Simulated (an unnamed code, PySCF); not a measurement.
Complex: CH4 (SMILES C) (first 5 atoms) with C2H4 (SMILES C=C); geometry from B3LYP-D3(BJ)/def2-TZVP, rigid monomers moved along the line of their centres of mass till C1···H10 is 3.46 Å.
(charge 0, multiplicity 1):
```xyz
11

C     -0.0239     0.0088    -0.1042
H     -0.3670     1.0058    -0.3776
H      0.8961     0.0877     0.4735
H     -0.7879    -0.4864     0.4934
H      0.1627    -0.5701    -1.0077
C      0.2440    -0.6337     4.1770
C     -0.1930     0.6148     4.1067
H      0.4208    -1.1229     5.1273
H      0.4430    -1.2172     3.2865
H     -0.3691     1.1026     3.1560
H     -0.3921     1.1994     4.9968
```

Counterpoise-corrected where a basis set is named; no monomer relaxation.

Cores are frozen in the correlated methods. CBS: X⁻³ extrapolation of the correlation energy, Hartree–Fock from the larger set.

The values were computed with the unnamed code (Gaussian basis) for Hartree–Fock, density functionals and correlated methods; PySCF for the dispersion terms. Values without a source in brackets are computed.

The comparison value is -2.7 kJ/mol (MP2/CBS(aug-cc-pVDZ, aug-cc-pVTZ) + ΔCCSD(T)/aug-cc-pVDZ). It is a level with limits of its own, not the exact answer.

Question: Order these levels by how close they come to the comparison value for the interaction energy, closest first: B3LYP/def2-TZVPPD, r2SCAN/def2-TZVPPD, r2SCAN-D4/def2-TZVPPD. Give each level's value less the comparison value.

Answer: r2SCAN-D4/def2-TZVPPD (0.2 kJ/mol), r2SCAN/def2-TZVPPD (1.3 kJ/mol), B3LYP/def2-TZVPPD (3.2 kJ/mol)

The unnamed code is a quantum-chemistry and plane-wave program.
